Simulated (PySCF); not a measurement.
# CCSDT/STO-3G run of BPH4 (SMILES BP)

Aim: the vertical singlet–triplet gap of BPH4 at CCSDT/STO-3G, from 2 runs. 

The calculation is run with PySCF 2.14.0.

### 1 The system as given

The species is BPH4 (6 atoms), meant as a singlet with charge 0. As SMILES, `BP`. Geometry: relaxed at GFN2-xTB. This is one conformer, not always the lowest.

Bond lengths: B1–P2 1.841 Å, B1–H3 1.169 Å, B1–H4 1.169 Å, P2–H5 1.378 Å, P2–H6 1.378 Å. Angles: B1–P2–H5 103.7°, B1–P2–H6 103.7°, P2–B1–H3 119.5°, P2–B1–H4 119.5°, H5–P2–H6 96.8°, H3–B1–H4 120.3°.

### 2 A single-point energy at CCSDT/STO-3G

input.xyz reads:

```xyz
6
BH4P
B      0.002660    -0.867960     0.118880
P      0.378740     0.928770     0.259630
H     -0.777460    -1.351190     0.842930
H      0.659230    -1.540870    -0.575930
H      0.599110     1.319050    -1.043720
H     -0.862270     1.512200     0.398210
```

job.py reads:

```python
from pyscf import gto, scf, cc

system = gto.M(
    atom='input.xyz',
    spin=0,
    max_memory=1860,
    basis='sto-3g',
    verbose=4,
)

myscf = scf.RHF(system)
myscf.conv_tol = 1e-10
myscf.kernel()
if not myscf.converged:
    myscf = myscf.newton().run(myscf.mo_coeff, myscf.mo_occ)

mycc = cc.CCSDT(myscf, frozen=6)
mycc.kernel()
e_tot = mycc.e_tot
print('E = %.10f Eh' % e_tot)
```

Launch:

```console
$ OMP_NUM_THREADS=1 python job.py
```

The program printed:

```text
PySCF version 2.14.0

[INPUT] num. atoms = 6
[INPUT] num. electrons = 24
[INPUT] charge = 0
[INPUT] spin (= nelec alpha-beta = 2S) = 0
[INPUT] symmetry False subgroup None
[INPUT] Mole.unit = angstrom
[INPUT] Symbol           X                Y                Z      unit          X                Y                Z       unit  Magmom
[INPUT]  1 B      0.002660000000  -0.867960000000   0.118880000000 AA    0.005026671491  -1.640206687077   0.224650641688 Bohr   0.0
[INPUT]  2 P      0.378740000000   0.928770000000   0.259630000000 AA    0.715714872418   1.755120932712   0.490629593721 Bohr   0.0
[INPUT]  3 H     -0.777460000000  -1.351190000000   0.842930000000 AA   -1.469186472804  -2.553379042251   1.592906842180 Bohr   0.0
[INPUT]  4 H      0.659230000000  -1.540870000000  -0.575930000000 AA    1.245764153097  -2.911822293559  -1.088349966921 Bohr   0.0
[INPUT]  5 H      0.599110000000   1.319050000000  -1.043720000000 AA    1.132153818488   2.492643244608  -1.972344950731 Bohr   0.0
[INPUT]  6 H     -0.862270000000   1.512200000000   0.398210000000 AA   -1.629454145429   2.857643845567   0.752507840063 Bohr   0.0

nuclear repulsion = 46.9148282571465
number of shells = 12
number of NR pGTOs = 54
number of NR cGTOs = 18
basis = sto-3g
ecp = {}

******** <class 'pyscf.scf.hf.RHF'> ********
method = RHF
initial guess = minao
damping factor = 0
level_shift factor = 0
DIIS = <class 'pyscf.scf.diis.CDIIS'>
diis_start_cycle = 1
diis_space = 8
diis_damp = 0
SCF conv_tol = 1e-10
SCF conv_tol_grad = None
SCF max_cycles = 50
direct_scf = True
direct_scf_tol = 1e-13
Set gradient conv threshold to 1e-05
Initial guess from minao.
init E= -363.329197308116
  HOMO = -0.211465542011155  LUMO = 0.115340137641072  gap/eV = 8.89284
cycle= 1 E= -363.566282772348  delta_E= -0.237  |g|= 0.202  |ddm|= 2.55
  HOMO = -0.255509938359257  LUMO = 0.226092367200463  gap/eV = 13.10507
cycle= 2 E= -363.585730718818  delta_E= -0.0194  |g|= 0.0499  |ddm|= 0.373
  HOMO = -0.278579528152777  LUMO = 0.246621200203007  gap/eV = 14.29144
cycle= 3 E= -363.587162309444  delta_E= -0.00143  |g|= 0.0147  |ddm|= 0.109
  HOMO = -0.275873244068391  LUMO = 0.242575978325443  gap/eV = 14.10772
cycle= 4 E= -363.587303825174  delta_E= -0.000142  |g|= 0.00282  |ddm|= 0.0355
  HOMO = -0.275330864649156  LUMO = 0.243773921508645  gap/eV = 14.12556
cycle= 5 E= -363.587313244029  delta_E= -9.42e-06  |g|= 0.000724  |ddm|= 0.01
  HOMO = -0.275567635127205  LUMO = 0.243593104190319  gap/eV = 14.12708
cycle= 6 E= -363.587313876222  delta_E= -6.32e-07  |g|= 9.9e-05  |ddm|= 0.00316
  HOMO = -0.275559902744576  LUMO = 0.243607843459411  gap/eV = 14.12727
cycle= 7 E= -363.587313888094  delta_E= -1.19e-08  |g|= 2.84e-05  |ddm|= 0.000406
  HOMO = -0.275554481143185  LUMO = 0.243605783008865  gap/eV = 14.12707
cycle= 8 E= -363.587313889276  delta_E= -1.18e-09  |g|= 8.35e-06  |ddm|= 0.000112
  HOMO = -0.275554463097631  LUMO = 0.243605341653505  gap/eV = 14.12706
cycle= 9 E= -363.587313889387  delta_E= -1.11e-10  |g|= 1.13e-06  |ddm|= 3.59e-05
  HOMO = -0.275554392390505  LUMO = 0.243605286679246  gap/eV = 14.12705
cycle= 10 E= -363.587313889389  delta_E= -1.82e-12  |g|= 1.07e-07  |ddm|= 4.69e-06
  HOMO = -0.275554340914789  LUMO = 0.243605318816419  gap/eV = 14.12705
Extra cycle  E= -363.587313889388  delta_E= 2.27e-13  |g|= 3.49e-08  |ddm|= 2.49e-07
converged SCF energy = -363.587313889388

******** <class 'pyscf.cc.rccsdt.RCCSDT'> ********
RCCSDT nocc = 6, nmo = 12
Allocating only the i<=j<=k part of the T3 amplitude in memory
frozen orbitals 6
max_cycle = 50
conv_tol = 1e-07
conv_tol_normt = 1e-06
diis with the T3 amplitude
diis_space = 6
diis_start_cycle = 0
diis_start_energy_diff = 1e+09
einsum_backend: numpy
_make_eris_incore_RCCSDT
blksize  6    blksize_oovv  4    blksize_oooo  4    blksize_vvvv  1

WARN: A large `blksize` is being used, which may cause large memory consumption
      for storing contraction intermediates. If memory is sufficient, consider using
      `pyscf.cc.rccsdt_highm.RCCSDT` instead.

WARN: A large `blksize_oovv` is being used, which may cause large memory consumption
      for storing contraction intermediates. If memory is sufficient, consider using
      `pyscf.cc.rccsdt_highm.RCCSDT` instead.

WARN: A large `blksize_oooo` is being used, which may cause large memory consumption
      for storing contraction intermediates. If memory is sufficient, consider using
      `pyscf.cc.rccsdt_highm.RCCSDT` instead.

Approximate memory usage estimate
    T3 memory                94.5 KB
    R3 memory                94.5 KB
    Symmetrized T3 memory    70.9 KB
    ERIs memory               162 KB
    T1-ERIs memory            162 KB
    Intermediates memory      162 KB
    Block workspace           270 KB
    T3 einsum buffer          270 KB
Init t2, MP2 energy = -363.658764978069  E_corr(MP2) -0.071451088681
Init E_corr(RCCSDT) = -0.0714510886805666
cycle =  1  E_corr(RCCSDT) = -0.089645721920  dE = -1.819463323936e-02  norm(d tamps) = 6.24315138e-02
cycle =  2  E_corr(RCCSDT) = -0.097432547585  dE = -7.786825665454e-03  norm(d tamps) = 2.78934266e-02
cycle =  3  E_corr(RCCSDT) = -0.100146192401  dE = -2.713644815418e-03  norm(d tamps) = 1.48457598e-02
cycle =  4  E_corr(RCCSDT) = -0.102912013866  dE = -2.765821464810e-03  norm(d tamps) = 8.91267178e-03
cycle =  5  E_corr(RCCSDT) = -0.102677413110  dE =  2.346007559498e-04  norm(d tamps) = 3.29578943e-03
cycle =  6  E_corr(RCCSDT) = -0.102661096327  dE =  1.631678232049e-05  norm(d tamps) = 6.48968231e-04
cycle =  7  E_corr(RCCSDT) = -0.102659698766  dE =  1.397560927485e-06  norm(d tamps) = 2.44260831e-04
cycle =  8  E_corr(RCCSDT) = -0.102660343826  dE = -6.450597738183e-07  norm(d tamps) = 7.98259959e-05
cycle =  9  E_corr(RCCSDT) = -0.102662385019  dE = -2.041192661936e-06  norm(d tamps) = 3.56706306e-05
cycle = 10  E_corr(RCCSDT) = -0.102662105818  dE =  2.792006892210e-07  norm(d tamps) = 1.12679231e-05
cycle = 11  E_corr(RCCSDT) = -0.102661836124  dE =  2.696940594876e-07  norm(d tamps) = 4.57607386e-06
cycle = 12  E_corr(RCCSDT) = -0.102661552886  dE =  2.832382573620e-07  norm(d tamps) = 1.98457014e-06
cycle = 13  E_corr(RCCSDT) = -0.102661406051  dE =  1.468352913148e-07  norm(d tamps) = 1.09288176e-06
cycle = 14  E_corr(RCCSDT) = -0.102661358752  dE =  4.729826552641e-08  norm(d tamps) = 5.48323861e-07
RCCSDT converged
E(RCCSDT) = -363.6899752481407   E_corr = -0.1026613587522808
E_corr(same-spin) = -0.00620751264642992
E_corr(oppo-spin) = -0.0964538461058509
E = -363.6899752481 Eh
```

Run time: 1.5 s. Hardware: 1 thread of Arm Neoverse N1, shared host; peak memory 0.11 GiB.

### 3 The triplet at the same level

run.py reads:

```python
from pyscf import gto, scf, cc

mol = gto.M(
    atom='''
B      0.005027    -1.640207     0.224651
P      0.715715     1.755121     0.490630
H     -1.469186    -2.553379     1.592907
H      1.245764    -2.911822    -1.088350
H      1.132154     2.492643    -1.972345
H     -1.629454     2.857644     0.752508
''',
    basis='sto-3g',
    verbose=3,
    max_memory=1860,
    spin=2,
    unit='bohr',
)

calc0 = scf.UHF(mol)
calc0.conv_tol = 1e-10
calc0.kernel()
if not calc0.converged:
    calc0 = calc0.newton().run(calc0.mo_coeff, calc0.mo_occ)

mycc = cc.CCSDT(calc0, frozen=6)
mycc.kernel()
e_tot = mycc.e_tot
print('Final energy', e_tot)
```

Launch:

```console
$ OMP_NUM_THREADS=1 python run.py
```

The program printed:

```text
WARN: HOMO 0.115340121823213 >= LUMO -0.211465516840273

converged SCF energy = -363.429443781427  <S^2> = 2.013668  2S+1 = 3.0090982
_make_eris_incore_UCCSDT

WARN: A large `blksize_v_aaa` is being used, which may cause large memory consumption
      for storing contraction intermediates. If memory is sufficient, consider using
      `pyscf.cc.uccsdt_highm.UCCSDT` instead.

WARN: A large `blksize_v_aab` is being used, which may cause large memory consumption
      for storing contraction intermediates. If memory is sufficient, consider using
      `pyscf.cc.uccsdt_highm.UCCSDT` instead.

UCCSDT converged
E(UCCSDT) = -363.5188389482714   E_corr = -0.08939516684434966
E_corr(same-spin) = -0.00361904424557255
E_corr(oppo-spin) = -0.0857761225987771
Final energy -363.5188389482714
```

Wall time 2.7 s (1 thread of Arm Neoverse N1, shared host); peak memory 0.11 GiB.

### 4 What came out

Level: CCSDT/STO-3G, 6 core orbitals frozen.

```
                                                           quantity          value
                                              singlet: total energy  -363.68998 Eh
                      singlet: dipole moment (Hartree–Fock density)         0.71 D
                       singlet: HOMO energy (Hartree–Fock orbitals)       -7.50 eV
                       singlet: LUMO energy (Hartree–Fock orbitals)        6.63 eV
                     singlet: HOMO–LUMO gap (Hartree–Fock orbitals)       14.13 eV
               singlet: correlation energy (6 core orbitals frozen)     -102.7 mEh
                                             singlet: T1 diagnostic          0.020
                                              triplet: total energy  -363.51884 Eh
                      triplet: dipole moment (Hartree–Fock density)         5.59 D
triplet: HOMO energy (Hartree–Fock orbitals) (highest over α and β)       -3.69 eV
 triplet: LUMO energy (Hartree–Fock orbitals) (lowest over α and β)        1.82 eV
               triplet: correlation energy (6 core orbitals frozen)      -89.4 mEh
                         triplet: ⟨S²⟩ of the reference determinant          2.014
                                             triplet: T1 diagnostic          0.009
                   vertical energy of the triplet above the singlet       4.657 eV
```

In words: At this shape the triplet lies 4.66 eV (449 kJ/mol) above the singlet. In a minimal basis such a difference can be off by several eV, whatever the method. The T1 diagnostic (singlet) of 0.020 is above the customary mark for such species, so a single reference may not serve. Mulliken charges (singlet) of the mean-field density run from -0.10 on H5 to +0.28 on P2; they depend strongly on the basis. Mulliken charges (triplet) of the mean-field density run from -0.23 on B1 to +0.57 on P2.
